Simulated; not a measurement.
Input file for the program: R-PBE/def2-TZVPPD on CH4O (SMILES CO) with ghost functions, monomers drawn apart or pushed together. Files ending in .json are basis or fitting sets from the Basis Set Exchange.

Input:
```yaml
crystal:
  periodic: [false, false, false]
  atoms:
    - {symbol: C, position_ang: [-0.09619354, 0.17911858, 3.77502241]}
    - {symbol: O, position_ang: [0.12445770, -0.73876002, 2.71040759]}
    - {symbol: H, position_ang: [-1.03932204, -0.01713648, 4.29519492]}
    - {symbol: H, position_ang: [-0.14718843, 1.16869471, 3.32492257]}
    - {symbol: H, position_ang: [0.72283332, 0.16597777, 4.50135131]}
    - {symbol: H, position_ang: [0.16378663, -1.63330955, 3.06176016]}
basis:
  gaussian:
    orbitals: def2-TZVPPD.json
    ghost_atoms:
      - {symbol: O, position_ang: [0.09206067, -1.04048031, -0.02434827]}
      - {symbol: C, position_ang: [-0.03155531, 0.03655820, 0.38639047]}
      - {symbol: O, position_ang: [-0.15904639, 1.13147955, 0.74846678]}
hamiltonian:
  xc: {name: PBE}
scf: {lower_state_search: off}
```

It printed:

```
WARN dft: RAYON_NUM_THREADS=1 ignored (pool sized by the plan → 1); use --threads N
Functional definition: PBE
these checks for a lower state are left out or cut short: stability, starts, cluster_reference, orbital_swaps, neighbouring_geometries, increment
integrals: 0.16 GiB planned
1114 factors; their error is unknown
mean field: 1.30 GiB planned
mean field evaluation 1: about -3139.4664 eV, gradient 6.0e1 eV
mean field evaluation 2: about -3118.3068 eV, gradient 1.2e2 eV
mean field evaluation 4: about -3146.4563 eV, gradient 8.4e0 eV
mean field evaluation 8: about -3146.5896 eV, gradient 2.5e-2 eV
mean field evaluation 16: about -3146.5696 eV, gradient 9.9e-6 eV
mean field -3146.56961213 eV, -115.6343004244 hartree, gradient 1.6e-6 eV, S^2 0.000000; 0 other end points of the search recorded, 0 dependent functions left out
reference -3146.56965517 eV, -115.6343020061 hartree; 9, 9 occupied and 253, 253 virtual orbitals, 1114 factors
Total energy: -3146.56965517 eV, -115.6343020061 hartree
Checks for a lower state left out: stability, starts, cluster_reference, orbital_swaps, neighbouring_geometries, increment
```

Self-consistency was reached.

Cost: about 2.0 core-seconds (a rough figure).
